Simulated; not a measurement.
**C3H3Cl: vertical energies of changing the electron count from a Python script**

What does it cost to change the electron count of C3H3Cl? The task is vertical energies of changing the electron count, for C3H3Cl. SMILES: C=C[C]Cl.

Computed with an electronic-structure code through its Python package. Level of theory: PBE0/aug-cc-pVDZ.

### 1 The structure

Bond lengths: C1–C2 1.334 Å, C2–C3 1.495 Å, C3–Cl4 1.782 Å, C1–H5 1.086 Å, C1–H6 1.085 Å, C2–H7 1.085 Å. Angles: C1–C2–C3 121.2°, C1–C2–H7 119.7°, C3–C2–H7 119.0°, C2–C1–H5 120.9°, C2–C1–H6 120.0°, H5–C1–H6 119.0°, C2–C3–Cl4 110.5°.

The script reads c3h3cl.xyz:

```xyz
7

C    -0.94600    0.14240   -0.17320
C     0.12500   -0.57060    0.18100
C     1.46710   -0.30550   -0.42210
Cl    2.11580    1.24970    0.15730
H    -0.86630    0.94710   -0.89810
H    -1.91440   -0.07890    0.26360
H     0.01880   -1.38400    0.89140
```

### 2 The script

Contents of ip_c3h3cl.py:

```python
from dataclasses import dataclass

import dft as az


@dataclass
class Options:
    basis_set: str = 'aug-cc-pVDZ'
    functional: str = 'pbe0'


opts = Options()


def energy(molecule, charge=0, unpaired=0):
    calc = molecule.calculation().basis(gaussian=opts.basis_set).functional(opts.functional)
    if charge:
        calc = calc.charge(charge)
    if unpaired:
        calc = calc.spin('collinear', total=unpaired)
    return calc.run(threads=1).report['free_energy_ev']

mol = az.Crystal.molecule_from_extxyz('c3h3cl.xyz')

parent = energy(mol, 0, 2)
cation = energy(mol, 1, 1)
print(f'E(N)   = {parent:.5f} eV')
print(f'E(N-1) = {cation:.5f} eV  (1 unpaired)')
print(f'vertical ionisation energy {cation - parent:.3f} eV')
other = energy(mol, 1, 3)
print(f'to the state with 3 unpaired electrons: {other - parent:.3f} eV')
```

### 3 The calls as engine input

The engine receives this input (first run):

```yaml
crystal:
  periodic: [false, false, false]
  atoms:
    - { symbol: C, position_ang: [-0.946, 0.1424, -0.1732] }
    - { symbol: C, position_ang: [0.125, -0.5706, 0.181] }
    - { symbol: C, position_ang: [1.4671, -0.3055, -0.4221] }
    - { symbol: Cl, position_ang: [2.1158, 1.2497, 0.1573] }
    - { symbol: H, position_ang: [-0.8663, 0.9471, -0.8981] }
    - { symbol: H, position_ang: [-1.9144, -0.0789, 0.2636] }
    - { symbol: H, position_ang: [0.0188, -1.384, 0.8914] }
basis:
  gaussian:
    orbitals: aug-cc-pVDZ
hamiltonian:
  xc: pbe0
magnetization:
  spin_polarized: true
  initial_magnetization: 2.0
```

### 4 The run

Run with:

```bash
$ python ip_c3h3cl.py
```

The log of the run:

```text
E(N)   = -15670.52037 eV
E(N-1) = -15661.97301 eV  (1 unpaired)
vertical ionisation energy 8.547 eV
to the state with 3 unpaired electrons: 10.266 eV
```

It took 20 s on 1 thread of Arm Neoverse V2, shared host; peak memory 0.38 GiB.

### 5 Inputs of later runs

The engine's inputs for the other runs:

Run 2, against run 1:

```diff
@@ -18 +18,2 @@
-  initial_magnetization: 2.0
+  initial_magnetization: 1.0
+total_charge: 1.0
```

Run 3, against run 1:

```diff
@@ -18 +18,2 @@
-  initial_magnetization: 2.0
+  initial_magnetization: 3.0
+total_charge: 1.0
```

### 6 The engine's runs

One row for each of the 3 runs:

| run | system | unpaired or total moment | energy (eV) | <S²> | SCF cycles | CPU time (s) |
| --- | --- | --- | --- | --- | --- | --- |
| 1 | C3H3Cl | 2 | -15670.5204 | 2.02 | 22 | 5.8 |
| 2 | C3H3Cl, charge +1 | 1 | -15661.9730 | 0.77 | 31 | 7.5 |
| 3 | C3H3Cl, charge +1 | 3 | -15660.2545 | 3.76 | 23 | 6.1 |

Totals carry meaning only in balanced differences at one level of theory.

### 7 Results

| quantity | value |
| --- | --- |
| vertical ionisation energy | 8.547 eV |
| runs compared | 3 |

In words: The ionisation energy is a difference of two total energies at the neutral geometry. All 3 runs converged (22 to 31 cycles). Caveats:
- The geometry is a force-field or estimated start, not a minimum of this method, and the basis set is short of its limit. All parts are taken at fixed geometry, without zero-point energy. At an unrelaxed start these energies can be a whole eV from those at the minimum, and a small affinity can change sign.
- The run takes the species as open-shell (spin multiplicity 3), which needn't be its ground state.
- Only the spin states typed were run; another state of an ion can lie lower, by up to an eV or two.
